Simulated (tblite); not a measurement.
C₃H₇O (doublet state).
Bonds: C1–C2, C2–C3, C3–O4. Hydrogens: H5, H6, H7 on C1; H8, H9 on C2; H10, H11 on C3.

Computed geometry: GFN2-xTB, gas phase. This method treats the open shell by occupation alone, without spin polarisation.

**Question.** What internal coordinates does the optimisation give?

**Answer.** 
```
               bond  length (Å)   order
              C1–C2       1.522  single
              C2–C3       1.531  single
              C3–O4       1.308  single
C1–H5, C1–H6, C1–H7       1.088  single
       C2–H8, C2–H9       1.092  single
     C3–H10, C3–H11       1.123  single
```

Bonds in one row agree within 0.01 Å and their mean is given. Orders are formal, as drawn. A selection of angles:
```
     angle  degrees
  C2–C1–H5    110.9
  C2–C1–H6    110.3
  H5–C1–H6    108.1
  C1–C2–C3    112.2
  C1–C2–H8    110.2
  C3–C2–H8    108.4
  H8–C2–H9    107.1
  C2–C3–O4    118.1
 C2–C3–H10    109.5
 O4–C3–H10    109.5
H10–C3–H11     99.0
```

Dihedral angles: C1–C2–C3–O4 180° (antiperiplanar).

The 4 heavy atoms lie in one plane (0.001 Å rms).

Point group: Cs (every atom within 0.08 Å of its image). Its GFN2-xTB frequencies are all real (lowest 93 cm⁻¹).

One conformer stands for the species.

Wall times with 11 atoms in the input: GFN2-xTB harmonic vibrations run, 0.15 s; GFN2-xTB geometry optimisation, 0.23 s. They ran on one thread of Arm Neoverse V1. The times give a sense of scale, and aren't a controlled comparison. The hosts were shared with other jobs.
